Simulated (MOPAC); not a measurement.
# A workflow on C2H6S2 (SMILES CCSS)

Wanted: an energy scan (PM7), then a saddle-point search (PM7), then a calculation of the kind “ts check”, then the intrinsic reaction coordinate (PM7) of C2H6S2. 

The results are computed with MOPAC 23.2.5.

2 further runs of the same task are left out: 2 set aside as unsound or not needed.

## (1) The molecule

C2H6S2 has 10 atoms, charge 0, and is taken as a singlet. SMILES: `CCSS`. The shape is that of a GFN2-xTB optimisation. This is one conformer, not always the lowest.

Bond lengths: C1–C2 1.514 Å, C2–S3 1.835 Å, S3–S4 2.037 Å, C1–H5 1.088 Å, C1–H6 1.088 Å, C1–H7 1.089 Å, C2–H8 1.089 Å, C2–H9 1.089 Å, S4–H10 1.342 Å. Some angles: C1–C2–S3 112.4°, C2–S3–S4 102.4°, C1–C2–H8 111.6°, C1–C2–H9 111.9°, S3–C2–H8 103.7°, S3–C2–H9 107.4°, C2–C1–H5 109.8°, C2–C1–H6 110.5°, C2–C1–H7 110.5°, S3–S4–H10 98.8°.

## (2) An energy scan at PM7 (scan count 7, scan kind torsion, scan relaxed yes, scan start 93.91) (run 1)

Contents of input.mop:

```
pm7 point=7 step=30 gnorm=0.5 aux(precision=6) t=10m threads=1
C2H6S2, PM7
CCSS
C     0.000000  0    0.000000  0    0.000000  0   0   0   0
C     1.514436  1    0.000000  0    0.000000  0   1   0   0
S     1.835421  1  112.369950  1    0.000000  0   2   1   0
S     2.036847  1  102.416570  1  -68.772710  1   3   2   1
H     1.088068  1  109.843180  1 -177.079630  1   1   2   3
H     1.088057  1  108.734770  1 -121.064150  1   1   5   2
H     1.088740  1  108.837590  1  117.794160  1   1   6   5
H     1.088769  1  111.633550  1   58.965430  1   2   1   6
H     1.088826  1  109.486870  1 -124.409800  1   2   8   1
H     1.341625  1   98.789700  1   93.910000 -1   4   3   2
```

Started as:

```sh
mopac input.mop
```

input.out:

```text
MOPAC v23.2.5
PM7 CALCULATION RESULTS
[...]
 *  GNORM      - EXIT WHEN GRADIENT NORM DROPS BELOW 0.500
[...]
          CARTESIAN COORDINATES
    NO.       ATOM           X           Y           Z
     1         C          0.0000      0.0000      0.0000
     2         C          1.5144      0.0000      0.0000
     3         S          2.2130      1.6973      0.0000
     4         S          1.7136      2.3764     -1.8542
     5         H         -0.3693     -1.0221      0.0521
     6         H         -0.3815      0.5535      0.8555
     7         H         -0.3818      0.4556     -0.9121
     8         H          1.9158     -0.4447      0.9092
     9         H          1.9197     -0.5184     -0.8675
    10         H          0.5632      2.9930     -1.5438
           Empirical Formula: C2 H6 S2  =    10 atoms
      MOLECULAR POINT GROUP   :   C1
[...]
 CYCLE:     1 TIME:   0.008 TIME LEFT: 10.00M  GRAD.:    34.064 HEAT: -6.062172
[...]
 CYCLE:    13 TIME:   0.004 TIME LEFT:  9.99M  GRAD.:     0.431 HEAT: -8.503103
[...]
 * JOB ENDED NORMALLY *
[...]
```

Run time: 0.4 s. Hardware: 1 thread of AMD EPYC 7R43 (Zen 3), shared host.

## (3) A transition-state search at PM7 (run 2)

Contents of mol.mop:

```
pm7 cycles=150 gnorm=0.1 charge=0 ts aux(precision=6) t=10m threads=1
C2H6S2, PM7

C      0.000000 +1     0.000000 +1     0.000000 +1
C      1.516790 +1     0.000000 +1     0.000000 +1
S      2.242660 +1     1.685510 +1     0.000000 +1
S      1.926060 +1     2.339840 +1    -1.949150 +1
H     -0.390750 +1    -1.022000 +1     0.110520 +1
H     -0.422740 +1     0.591420 +1     0.824260 +1
H     -0.424150 +1     0.398230 +1    -0.931970 +1
H      1.909770 +1    -0.476080 +1     0.924050 +1
H      1.913570 +1    -0.597460 +1    -0.843690 +1
H      2.561310 +1     3.524280 +1    -1.875630 +1
```

Started as:

```sh
mopac mol.mop
```

mol.out:

```text
MOPAC v23.2.5
PM7 CALCULATION RESULTS
[...]
 *  GNORM      - EXIT WHEN GRADIENT NORM DROPS BELOW 0.100
[...]
           Empirical Formula: C2 H6 S2  =    10 atoms
      MOLECULAR POINT GROUP   :   C1
[...]
 CYCLE:     1 TIME:   0.121 TIME LEFT: 10.00M  GRAD.:     0.735 HEAT: -3.537231
[...]
 CYCLE:     6 TIME:   0.004 TIME LEFT: 10.00M  GRAD.:     0.016 HEAT: -3.522383
[...]
     SCF FIELD WAS ACHIEVED
[...]
          FINAL HEAT OF FORMATION =         -3.52238 KCAL/MOL =     -14.73765 KJ/MOL
          COSMO AREA              =        125.50 SQUARE ANGSTROMS
          COSMO VOLUME            =        116.22 CUBIC ANGSTROMS
          GRADIENT NORM           =          0.01586          =       0.00502 PER ATOM
          IONIZATION POTENTIAL    =          8.411002 EV
          HOMO LUMO ENERGIES (EV) =         -8.411 -1.196
          NO. OF FILLED LEVELS    =         13
          MOLECULAR WEIGHT        =         94.1894         POINT GROUP:  C1
[...]
                             CARTESIAN COORDINATES
   1    C       -0.001392000     0.002199652     0.001465817
   2    C        1.515308377    -0.000681259    -0.000151298
   3    S        2.244912670     1.683177563    -0.001805444
   4    S        1.936825592     2.335360849    -1.952831695
   5    H       -0.394126140    -1.018503531     0.116253185
   6    H       -0.421769019     0.598058348     0.823648504
   7    H       -0.426276004     0.397689840    -0.931493578
   8    H        1.908672626    -0.477416124     0.923427494
   9    H        1.910136547    -0.599263436    -0.844036641
  10    H        2.506869996     3.551000108    -1.853849755
           Empirical Formula: C2 H6 S2  =    10 atoms
[...]
              NET ATOMIC CHARGES AND DIPOLE CONTRIBUTIONS
  ATOM NO.   TYPE          CHARGE      No. of ELECS.   s-Pop       p-Pop       d-Pop
    1          C          -0.440249        4.4402     1.05068     3.38957
    2          C          -0.282503        4.2825     1.07870     3.20380
    3          S          -0.039937        6.0399     1.91658     4.01994     0.10342
    4          S          -0.224323        6.2243     1.90149     4.20312     0.11972
    5          H           0.152065        0.8479     0.84793
    6          H           0.159001        0.8410     0.84100
    7          H           0.159361        0.8406     0.84064
    8          H           0.167708        0.8323     0.83229
    9          H           0.164503        0.8355     0.83550
   10          H           0.184374        0.8156     0.81563
 DIPOLE           X         Y         Z       TOTAL
 POINT-CHG.    -0.240    -0.539     0.538     0.798
 HYBRID        -0.164    -0.211    -0.036     0.270
 SUM           -0.405    -0.750     0.502     0.989
[...]
 * JOB ENDED NORMALLY *
[...]
```

It took 0.2 s on 1 thread of AMD EPYC 7R43 (Zen 3), shared host.

Step by step:

```csv
step,energy from the first frame kept (eV),largest force (eV/Å)
0,0.0000,0.0180
1,0.0007,0.1041
2,0.0007,0.0250
3,0.0008,0.0192
4,0.0006,0.0060
5,0.0006,0.0003
```

After the run. Bond lengths: C1–C2 1.517 Å, C2–S3 1.835 Å, S3–S4 2.080 Å, C1–H5 1.100 Å, C1–H6 1.099 Å, C1–H7 1.099 Å, C2–H8 1.111 Å, C2–H9 1.107 Å, S4–H10 1.346 Å. Some angles: C1–C2–S3 113.3°, C2–S3–S4 103.3°, C1–C2–H8 110.7°, C1–C2–H9 111.0°, S3–C2–H8 104.7°, S3–C2–H9 110.7°, C2–C1–H5 110.8°, C2–C1–H6 112.6°, C2–C1–H7 112.7°, S3–S4–H10 98.7°.

## (4) A calculation of the kind “ts check” at PM7 (run 3)

Contents of job.mop:

```
PM7 FORCETS AUX(PRECISION=9) THREADS=1
C2H6S2 ts_check
CCSS
C -0.001392 1 0.002200 1 0.001466 1
C 1.515308 1 -0.000681 1 -0.000151 1
S 2.244913 1 1.683178 1 -0.001805 1
S 1.936826 1 2.335361 1 -1.952832 1
H -0.394126 1 -1.018504 1 0.116253 1
H -0.421769 1 0.598058 1 0.823649 1
H -0.426276 1 0.397690 1 -0.931494 1
H 1.908673 1 -0.477416 1 0.923427 1
H 1.910137 1 -0.599263 1 -0.844037 1
H 2.506870 1 3.551000 1 -1.853850 1
```

Started as:

```sh
mopac job.mop
```

job.out:

```text
MOPAC v23.2.5
PM7 CALCULATION RESULTS
[...]
          CARTESIAN COORDINATES
    NO.       ATOM           X           Y           Z
     1         C         -0.0014      0.0022      0.0015
     2         C          1.5153     -0.0007     -0.0002
     3         S          2.2449      1.6832     -0.0018
     4         S          1.9368      2.3354     -1.9528
     5         H         -0.3941     -1.0185      0.1163
     6         H         -0.4218      0.5981      0.8236
     7         H         -0.4263      0.3977     -0.9315
     8         H          1.9087     -0.4774      0.9234
     9         H          1.9101     -0.5993     -0.8440
    10         H          2.5069      3.5510     -1.8538
           Empirical Formula: C2 H6 S2  =    10 atoms
      MOLECULAR POINT GROUP   :   C1
[...]
 DIPOLE           X         Y         Z       TOTAL
 POINT-CHG.    -0.240    -0.539     0.538     0.798
 HYBRID        -0.164    -0.211    -0.036     0.270
 SUM           -0.404    -0.750     0.502     0.989
          GRADIENT NORM =   0.04050
[...]
         ENERGY IS NOT MEANINGFULL. ZERO POINT ENERGY PRINTED
[...]
 * JOB ENDED NORMALLY *
[...]
```

Run time: 0.4 s. Hardware: 1 thread of AMD EPYC 7R43 (Zen 3), shared host.

## (5) The intrinsic reaction coordinate at PM7 (path step 0.15 angstrom) (run 4)

Contents of calc.mop:

```
PM7 CHARGE=0 CYCLES=60 X-PRIORITY=0.15 IRC=1* AUX(PRECISION=9) THREADS=1
C2H6S2

C     -0.001392 1     0.002200 1     0.001466 1
C      1.515308 1    -0.000681 1    -0.000151 1
S      2.244913 1     1.683178 1    -0.001805 1
S      1.936826 1     2.335361 1    -1.952832 1
H     -0.394126 1    -1.018504 1     0.116253 1
H     -0.421769 1     0.598058 1     0.823649 1
H     -0.426276 1     0.397690 1    -0.931494 1
H      1.908673 1    -0.477416 1     0.923427 1
H      1.910137 1    -0.599263 1    -0.844037 1
H      2.506870 1     3.551000 1    -1.853850 1
```

Started as:

```sh
mopac calc.mop
```

calc.out:

```text
MOPAC v23.2.5
PM7 CALCULATION RESULTS
[...]
          CARTESIAN COORDINATES
    NO.       ATOM           X           Y           Z
     1         C         -0.0014      0.0022      0.0015
     2         C          1.5153     -0.0007     -0.0002
     3         S          2.2449      1.6832     -0.0018
     4         S          1.9368      2.3354     -1.9528
     5         H         -0.3941     -1.0185      0.1163
     6         H         -0.4218      0.5981      0.8236
     7         H         -0.4263      0.3977     -0.9315
     8         H          1.9087     -0.4774      0.9234
     9         H          1.9101     -0.5993     -0.8440
    10         H          2.5069      3.5510     -1.8538
           Empirical Formula: C2 H6 S2  =    10 atoms
      MOLECULAR POINT GROUP   :   C1
[...]
 DIPOLE           X         Y         Z       TOTAL
 POINT-CHG.    -0.240    -0.541     0.539     0.801
 HYBRID        -0.163    -0.210    -0.038     0.269
 SUM           -0.403    -0.751     0.501     0.989
          GRADIENT NORM =   0.06010
[...]
     POINT   POTENTIAL  +  ENERGY LOST   =   TOTAL      ERROR    REF%   MOVEMENT
       1      -3.52238      0.00000         -3.52238   0.00000     1   %  0.0000
[...]
     POINT   POTENTIAL  +  ENERGY LOST   =   TOTAL      ERROR    REF%   MOVEMENT
       1      -3.52231      0.00000         -3.52231   0.00000     1   %  0.0000
[...]
 * JOB ENDED NORMALLY *
[...]
```

It took 4.8 s on 1 thread of AMD EPYC 7R43 (Zen 3), shared host.

The path in brief:

```csv
step,energy from the first frame kept (eV)
0,0.0000
2,0.0032
4,0.0135
6,0.0342
8,0.0649
10,0.1021
12,0.1406
14,0.1749
16,0.2003
18,0.2136
20,0.2137
22,0.2006
24,0.1753
26,0.1410
28,0.1019
30,0.0635
32,0.0310
34,0.0084
36,-0.0025
37,-0.0042
```

## (6) Summary of results

```
                     quantity          value
run 1, PM7: heat of formation  -8.5 kcal/mol
    run 2, PM7: dipole moment         0.99 D
      run 2, PM7: HOMO energy       -8.41 eV
      run 2, PM7: LUMO energy       -1.20 eV
    run 2, PM7: HOMO–LUMO gap        7.21 eV
run 2, PM7: heat of formation  -3.5 kcal/mol
```
